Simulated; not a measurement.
# PBE-QIDH/def2-TZVP run of CH2BN (SMILES BC#N)

Aim: the energy change on altering one bond length of CH2BN at PBE-QIDH/def2-TZVP, from 2 runs. 

The results are computed with an electronic-structure code.

65 further runs of the same task are left out: 65 set aside as unsound or not needed. Runs told in other sessions of the task aren't counted.

### Step 1. Starting point

CH2BN: 5 atoms, total charge 0, spin state singlet. SMILES: `BC#N`. The coordinates come from a PBE0-D4/def2-TZVP relaxation.

Bond lengths: B1–C2 1.522 Å, C2–N3 1.154 Å, B1–H4 1.189 Å, B1–H5 1.189 Å. Angles: B1–C2–N3 180.0°, C2–B1–H4 118.9°, C2–B1–H5 118.9°, H4–B1–H5 122.2°.

### Step 2. A single-point energy at PBE-QIDH/def2-TZVP

molecule.yaml

```yaml
crystal:
  periodic: [false, false, false]
  atoms:
    - {symbol: B, position_ang: [-0.219200, 0.441300, -0.341900]}
    - {symbol: C, position_ang: [0.352700, -0.696700, 0.490700]}
    - {symbol: "N", position_ang: [0.786500, -1.559600, 1.122200]}
    - {symbol: H, position_ang: [-0.744300, 0.187400, -1.377600]}
    - {symbol: H, position_ang: [-0.125900, 1.554000, 0.065300]}
basis:
  gaussian: {orbitals: def2-TZVP}
hamiltonian: {xc: {name: PBE-QIDH}}
correlation: {frozen_orbitals: {B: 1, C: 1, H: 0, "N": 1}}
accuracy: high
output: {orbitals: {seedname: orbitals}}
```

Started as:

```
$ dft run molecule.yaml --threads 1 --pin off --max-ram 3480MiB --events-out events.jsonl --progress --plain --runs-dir runs
```

Log:

```text
Warning: RAYON_NUM_THREADS=1 ignored (pool sized by the plan → 1); use --threads N
Functional definition: PBE-QIDH
  name "PBE-QIDH"
  parameter a = 3^(-1/3)
  parameter c = 1/3
  exchange = (1 - a)*pbe_x + a*exact_x
  correlation = (1 - c)*pbe_c + c*(mp2_os + mp2_ss)
1710 factors; integrals over basis functions are off by at most 3.6e-9 eV
mean field evaluation 1: about -3224.6865 eV, gradient 2.8e1 eV
mean field evaluation 2: about -3224.6900 eV, gradient 2.8e1 eV
mean field evaluation 4: about -3226.5208 eV, gradient 5.6e0 eV
mean field evaluation 8: about -3226.5958 eV, gradient 1.9e-1 eV
mean field evaluation 16: about -3226.5960 eV, gradient 1.6e-5 eV
mean field -3226.59598680 eV, -118.5752154496 hartree, gradient 8.6e-8 eV, S^2 0.000000; 0 other end points of the search recorded, 0 dependent functions left out
3 core orbitals not correlated: weight in the atoms' cores, before any rotation towards them, 1.000 or more for the frozen orbitals, at most 0.000 for the correlated occupied ones
reference -3226.59598782 eV, -118.5752154870 hartree; 7, 7 occupied and 95, 95 virtual orbitals, 1710 factors
second order -13.27437666 eV of doubles, -0.00000000 eV of singles
Total energy: -3231.02078004 eV, -118.7378236019 hartree
```

Run time: 6 s. Hardware: 1 thread of Arm Neoverse V2, shared host; peak memory 0.24 GiB.

### Step 3. The distorted shape

molecule.yaml

```yaml
crystal:
  periodic: [false, false, false]
  atoms:
    - {symbol: B, position_ang: [0.410915, 0.745977, 0.900929]}
    - {symbol: C, position_ang: [0.982815, -0.392023, 1.733529]}
    - {symbol: N, position_ang: [1.416615, -1.254923, 2.365029]}
    - {symbol: H, position_ang: [-0.744300, 0.187400, -1.377600]}
    - {symbol: H, position_ang: [0.504215, 1.858677, 1.308129]}
basis:
  gaussian:
    orbitals: def2-TZVP
hamiltonian:
  xc: {name: PBE-QIDH}
correlation:
  frozen_orbitals: {B: 1, C: 1, H: 0, "N": 1}
accuracy: high
output:
  orbitals: {seedname: orbitals}
```

Started as:

```
$ dft run molecule.yaml --threads 1 --pin off --max-ram 3480MiB --events-out events.jsonl --progress --plain --runs-dir runs
```

Log:

```text
Warning: RAYON_NUM_THREADS=1 ignored (pool sized by the plan → 1); use --threads N
[... 6 set-up lines as earlier in the session ...]
1690 factors; integrals over basis functions are off by at most 3.7e-9 eV
mean field evaluation 1: about -3218.7111 eV, gradient 3.2e1 eV
mean field evaluation 2: about -3218.7133 eV, gradient 3.2e1 eV
mean field evaluation 4: about -3221.2957 eV, gradient 6.3e0 eV
mean field evaluation 8: about -3221.4074 eV, gradient 3.5e-1 eV
mean field evaluation 16: about -3221.4081 eV, gradient 1.6e-4 eV
mean field -3221.40814357 eV, -118.3845657273 hartree, gradient 5.3e-8 eV, S^2 0.000000; 0 other end points of the search recorded, 0 dependent functions left out; unrestricted orbitals would lower it
3 core orbitals not correlated: weight in the atoms' cores, before any rotation towards them, 1.000 or more for the frozen orbitals, at most 0.000 for the correlated occupied ones
reference -3221.40814461 eV, -118.3845657656 hartree; 7, 7 occupied and 95, 95 virtual orbitals, 1690 factors
second order -14.11809076 eV of doubles, -0.00000000 eV of singles
Total energy: -3226.11417486 eV, -118.5575091875 hartree
```

Run time: 5.7 s. Hardware: 1 thread of Arm Neoverse V2, shared host; peak memory 0.23 GiB.

### Step 4. Summary of results

Level: PBE-QIDH/def2-TZVP, 3 core orbitals frozen.

```
                                                         quantity          value
                                        first shape: total energy  -118.73782 Eh
                   first shape: HOMO energy (SCF part's orbitals)      -11.87 eV
                   first shape: LUMO energy (SCF part's orbitals)       -1.32 eV
                 first shape: HOMO–LUMO gap (SCF part's orbitals)       10.55 eV
                                    distorted shape: total energy  -118.55751 Eh
               distorted shape: HOMO energy (SCF part's orbitals)       -8.96 eV
               distorted shape: LUMO energy (SCF part's orbitals)       -2.14 eV
             distorted shape: HOMO–LUMO gap (SCF part's orbitals)        6.81 eV
energy change with the B1–H4 bond stretched from 1.189 to 2.615 Å       4.907 eV
```

What this shows: With the B1–H4 bond stretched from 1.189 to 2.615 Å the energy rises by 4.91 eV (113 kcal/mol). The first shape isn't relaxed at this level, so the change isn't measured from a minimum. A restricted reference can't describe the breaking bond well at this length. The restricted solution (distorted shape) is unstable to spin breaking: an unrestricted one lies lower.
